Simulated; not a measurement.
Input for the program: R-CCSD(T)/aug-cc-pVDZ on CH2O2 (SMILES O=CO).

Input:
```yaml
crystal:
  periodic: [false, false, false]
  atoms:
    - {symbol: O, position_ang: [-0.52003409, 0.95621562, 3.50572743]}
    - {symbol: C, position_ang: [-0.18363746, 0.12836794, 4.31077968]}
    - {symbol: O, position_ang: [0.38119624, -1.04484341, 4.03298623]}
    - {symbol: H, position_ang: [-0.30378515, 0.24161203, 5.39620587]}
    - {symbol: H, position_ang: [0.48230264, -1.13325849, 3.06153890]}
basis:
  gaussian:
    orbitals: aug-cc-pVDZ
magnetization: {spin_polarized: false}
correlation: {method: ccsd_t, electrons: outside_noble_gas}
scf: {lower_state_search: off}
```

Program output:

```
WARN dft: RAYON_NUM_THREADS=1 ignored (pool sized by the plan → 1); use --threads N
Functional definition: HF
these checks for a lower state are left out or cut short: stability, starts, cluster_reference, orbital_swaps, neighbouring_geometries, increment
integrals: 0.09 GiB planned
844 factors; integrals over basis functions are off by at most 7.8e-4 eV
mean field: 0.15 GiB planned
mean field evaluation 1: about -5134.4407 eV, gradient 3.9e1 eV
mean field evaluation 2: about -5134.4422 eV, gradient 3.9e1 eV
mean field evaluation 4: about -5137.3814 eV, gradient 3.5e0 eV
mean field evaluation 8: about -5137.4267 eV, gradient 2.0e-1 eV
mean field -5137.42701519 eV, -188.7969605350 hartree, gradient 2.6e-6 eV, S^2 0.000000; 0 other end points of the search recorded, 0 dependent functions left out
3 core orbitals not correlated
reference -5137.42701519 eV, -188.7969605350 hartree; 9, 9 occupied and 75, 75 virtual orbitals, 844 factors
second order -14.38459679 eV of doubles, -0.00000000 eV of singles
coupled cluster: 0.27 GiB planned
cycle   1  -14.17005724 eV  change    2.1e-1 eV  update   1.0e-1
cycle   2  -14.57137825 eV  change   -4.0e-1 eV  update   3.1e-2
cycle   3  -14.68084572 eV  change   -1.1e-1 eV  update   1.7e-2
cycle   4  -14.67059765 eV  change    1.0e-2 eV  update   4.0e-3
cycle   5  -14.66821448 eV  change    2.4e-3 eV  update   1.7e-3
cycle   6  -14.66901246 eV  change   -8.0e-4 eV  update   5.2e-4
cycle   7  -14.66887959 eV  change    1.3e-4 eV  update   2.0e-4
cycle   8  -14.66873404 eV  change    1.5e-4 eV  update   6.8e-5
cycle   9  -14.66874586 eV  change   -1.2e-5 eV  update   2.8e-5
cycle  10  -14.66875623 eV  change   -1.0e-5 eV  update   1.1e-5
perturbative correction -0.51679386 eV, -0.0189918242 hartree
Total energy: -5152.61256527 eV, -189.3550192076 hartree
Checks for a lower state left out: stability, starts, cluster_reference, orbital_swaps, neighbouring_geometries, increment
```

The calculation finished and met its thresholds.

Cost: around 5 core-seconds (rough).
